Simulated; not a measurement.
Relaxing curium (dhcp)

All numbers below come from DFT, PBEsol, plane waves (420 eV) with PAW, scalar-relativistic. (PAW data from PBE, frozen cores regenerated.)

k-point mesh 11×11×3, Fermi-Dirac smearing 0.05 eV, starting moments 7.00 ×4 μB. The volume is held at 97.5 % of the element's usual volume; shape and atoms relax.

Starting structure:

```yaml
crystal:
  lattice:
    - [3.4584355218, 0.0, 0.0]
    - [-1.729217761, 2.9950930192, 0.0]
    - [0.0, 0.0, 11.2952504143]
  atoms:
    - { symbol: Cm, position: [0.0, 0.0, 0.0], spin: 7.0 }
    - { symbol: Cm, position: [0.0, 0.0, 0.5], spin: 7.0 }
    - { symbol: Cm, position: [0.3333333333, 0.6666666667, 0.25], spin: 7.0 }
    - { symbol: Cm, position: [0.6666666667, 0.3333333333, 0.75], spin: 7.0 }
hamiltonian:
  xc: pbesol
  pseudopotentials:
    kind: paw
    paw:
      Cm: "pseudopotentials/Cm.paw"
basis:
  ecutwfc: 420
  fft_grid_basis: typed
kpoints:
  mp_grid: { grid: [11, 11, 3], shift: [0, 0, 0] }
magnetization:
  spin_polarized: true
scf:
  occupations: { method: fermi_dirac, width: 0.05 }
relax:
  max_steps: 60
  f_tol: 0.01
  cell: { fix: [volume] }
```

What cell and pressure does it end with?

P6_3/mmc (spin ignored) with a = 3.467 Å, c = 11.238 Å (c/a = 3.241), at -2.0 GPa.

How much energy does the relaxation gain?

0.3 meV per atom.

Path of the relaxation (the plane waves are chosen anew near the end, which can shift the energy a little):

| step | E − E(final) (meV/atom) | V (Å³/atom) | P (GPa) | max force (eV/Å) |
| --- | --- | --- | --- | --- |
| 0 | 0.28 | 29.250 | -2.02 | 0.000 |
| 1 | 0.01 | 29.250 | -2.02 | 0.000 |
| 2 | 0.00 | 29.250 | -2.02 | 0.000 |

Which magnetic state does it end in?

ferromagnetic, net 6.93 μB per atom; moments 6.76 ×2, 6.75 ×2 μB.

The f occupation was not exhaustively searched.

Time and hardware: the PBEsol relaxation behind this (4 atoms in its input) needed 21 s (wall time) on 4 threads (processor not recorded). The program was a development build.
